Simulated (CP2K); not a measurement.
# NaF (SMILES [F][Na]) at PM3

Aim: the vertical ionisation energy of NaF at PM3, from 2 runs. 

The results are computed with CP2K 2026.2.

6 further runs of the same task are left out: 4 that didn't finish, 2 set aside as unsound or not needed.

## Step 1: Starting point

NaF: 2 atoms, total charge 0, spin state singlet. SMILES: `[F][Na]`. Geometry: relaxed at PBE0-D4/def2-TZVP.

Bond lengths: F1–Na2 1.922 Å.

## Step 2: A single-point energy at PM3

The input, molecule.xyz:

```xyz
2

F     -0.804100     0.240100    -0.422400
Na     0.833600    -0.300300     0.426500
```

The input, mol.inp:

```
&GLOBAL
  PROJECT mol
  RUN_TYPE ENERGY
  PRINT_LEVEL MEDIUM
&END GLOBAL

&FORCE_EVAL
  METHOD Quickstep
  &DFT
    &QS
      METHOD PM3
      EPS_DEFAULT 1.0E-10
      &SE
        &COULOMB
          CUTOFF [angstrom] 50
          RC_RANGE [angstrom] 0
        &END COULOMB
        &EXCHANGE
          CUTOFF [angstrom] 50
          RC_RANGE [angstrom] 0
        &END EXCHANGE
      &END SE
    &END QS
    ! isolated system
    &POISSON
      PERIODIC NONE
      POISSON_SOLVER ANALYTIC
    &END POISSON
    ! self-consistent field
    &SCF
      SCF_GUESS ATOMIC
      EPS_SCF 1.0E-07
      MAX_SCF 150
      ADDED_MOS 4
      &DIAGONALIZATION
        ALGORITHM STANDARD
      &END DIAGONALIZATION
      &MIXING
        METHOD DIRECT_P_MIXING
        ALPHA 0.4
      &END MIXING
    &END SCF
    &PRINT
      &MOMENTS
        PERIODIC F
        REFERENCE COM
        MAX_MOMENT 1
      &END MOMENTS
      &MO ON
        ENERGIES T
        OCCUPATION_NUMBERS T
        NDIGITS 6
        &EACH
          QS_SCF 0
        &END EACH
        ADD_LAST NUMERIC
      &END MO
      &HIRSHFELD OFF
      &END HIRSHFELD
    &END PRINT
  &END DFT
  &SUBSYS
    &CELL
      ABC 9.6 8.5 8.8
      PERIODIC NONE
    &END CELL
    &TOPOLOGY
      COORD_FILE_NAME molecule.xyz
      COORD_FILE_FORMAT XYZ
      &CENTER_COORDINATES
      &END CENTER_COORDINATES
    &END TOPOLOGY
  &END SUBSYS
&END FORCE_EVAL
```

Started as:

```sh
OMP_NUM_THREADS=1 cp2k.psmp -i mol.inp -o mol.out
```

Log (excerpt; [...] marks lines left out):

```text
CP2K| version string:                                       CP2K version 2026.2
[...]
 GLOBAL| Method name                                                        CP2K
[...]
 GLOBAL| Run type                                                         ENERGY
[...]
                             - Atoms:                                          2
[...]
                             - Spherical basis functions:                      8
[...]
 Number of electrons:                                                          8
[...]
     1 P_Mix/Diag. 0.40E+00    0.0     0.28212845       -15.7336635983 -1.57E+01
[...]
    18 DIIS/Diag.  0.35E-07    0.0     0.00000007       -16.4378698369 -2.13E-14
  *** SCF run converged in    18 steps ***
  Core-core repulsion energy [eV]:                             39.04206497676504
  Core Hamiltonian energy [eV]:                              -813.49949030816117
  Two-electron integral energy [eV]:                          654.32047882862139
  Electronic energy [eV]:                                    -486.33925089385048
  Total energy [eV]:                                         -447.29718591708547
  Atomic reference energy [eV]:                               444.22562386995571
  Heat of formation [kcal/mol]:                               -70.83190911847981
[...]
 SE_DIPOLE| Moment [Debye]         -5.76181953       1.90125620      -2.98663284
 SE_DIPOLE| Derivative [a.u.]       0.00000000       0.00000000       0.00000000
 ENERGY| Total FORCE_EVAL ( QS ) energy [hartree]            -16.437869836940099
[...]
```

Run time: 0.26 s. Hardware: 1 thread of Arm Neoverse V1, shared host.

## Step 3: The doublet cation at the same level

molecule.xyz is that of step 2.

The input, run.inp:

```
&GLOBAL
   PROJECT run
   RUN_TYPE ENERGY
   PRINT_LEVEL MEDIUM
&END GLOBAL
&FORCE_EVAL
   METHOD QUICKSTEP
   &DFT
      CHARGE 1
      MULTIPLICITY 2
      UNRESTRICTED_KOHN_SHAM T
      &QS
         METHOD PM3
         EPS_DEFAULT 1.0E-10
         &SE
            &COULOMB
               CUTOFF [angstrom] 50
               RC_RANGE [angstrom] 0
            &END COULOMB
            &EXCHANGE
               CUTOFF [angstrom] 50
               RC_RANGE [angstrom] 0
            &END EXCHANGE
         &END SE
      &END QS
      ! isolated system
      &POISSON
         PERIODIC NONE
         POISSON_SOLVER ANALYTIC
      &END POISSON
      ! SCF settings
      &SCF
         SCF_GUESS ATOMIC
         EPS_SCF 1.0E-07
         MAX_SCF 150
         ADDED_MOS 4
         &DIAGONALIZATION
            ALGORITHM STANDARD
         &END DIAGONALIZATION
         &MIXING
            METHOD DIRECT_P_MIXING
            ALPHA 0.4
         &END MIXING
      &END SCF
      &PRINT
         &MOMENTS
            PERIODIC F
            REFERENCE COM
            MAX_MOMENT 1
         &END MOMENTS
         &MO ON
            ENERGIES T
            OCCUPATION_NUMBERS T
            NDIGITS 6
            &EACH
               QS_SCF 0
            &END EACH
            ADD_LAST NUMERIC
         &END MO
         &HIRSHFELD OFF
         &END HIRSHFELD
      &END PRINT
   &END DFT
   &SUBSYS
      ! vacuum box
      &CELL
         ABC [angstrom] 9.6 8.5 8.8
         PERIODIC NONE
      &END CELL
      &TOPOLOGY
         COORD_FILE_NAME molecule.xyz
         COORD_FILE_FORMAT XYZ
         &CENTER_COORDINATES
         &END CENTER_COORDINATES
      &END TOPOLOGY
   &END SUBSYS
&END FORCE_EVAL
```

Started as:

```sh
OMP_NUM_THREADS=1 cp2k.psmp -i run.inp -o run.out
```

Log (excerpt; [...] marks lines left out):

```text
CP2K| version string:                                       CP2K version 2026.2
[...]
 GLOBAL| Method name                                                        CP2K
[...]
 GLOBAL| Run type                                                         ENERGY
[...]
                             - Atoms:                                          2
[...]
                             - Spherical basis functions:                      8
[...]
 Number of electrons:                                                          4
[...]
     1 P_Mix/Diag. 0.40E+00    0.0     0.37427865       -15.3325578023 -1.53E+01
[...]
    12 DIIS/Diag.  0.37E-07    0.0     0.00000005       -16.0614559201 -2.44E-12
  *** SCF run converged in    12 steps ***
  Core-core repulsion energy [eV]:                             39.04206497676504
  Core Hamiltonian energy [eV]:                              -736.60683735378166
  Two-electron integral energy [eV]:                          521.02066007824010
  Electronic energy [eV]:                                    -476.09650731466161
  Total energy [eV]:                                         -437.05444233789660
  Atomic reference energy [eV]:                               444.22562386995571
  Heat of formation [kcal/mol]:                               165.37138783362496
[...]
 SE_DIPOLE| Moment [Debye]         -2.81217898       0.92794866      -1.45768989
 SE_DIPOLE| Derivative [a.u.]       0.00000000       0.00000000       0.00000000
 ENERGY| Total FORCE_EVAL ( QS ) energy [hartree]            -16.061455920132961
[...]
```

Run time: 0.26 s. Hardware: 1 thread of Arm Neoverse V1, shared host.

## Step 4: Results

Level: PM3.

```
                                          quantity           value
                         singlet NaF: total energy    -16.43787 Eh
                        singlet NaF: dipole moment          6.76 D
                          singlet NaF: HOMO energy       -11.81 eV
                          singlet NaF: LUMO energy        -1.08 eV
                        singlet NaF: HOMO–LUMO gap        10.73 eV
                    singlet NaF: heat of formation  -70.8 kcal/mol
                      doublet cation: total energy    -16.06146 Eh
doublet cation: HOMO energy (highest over α and β)       -23.13 eV
 doublet cation: LUMO energy (lowest over α and β)        -9.21 eV
                 doublet cation: heat of formation  165.4 kcal/mol
vertical ionisation energy (to the doublet cation)       10.243 eV
```

What this shows: Removing an electron at fixed nuclei costs 10.24 eV (236 kcal/mol).
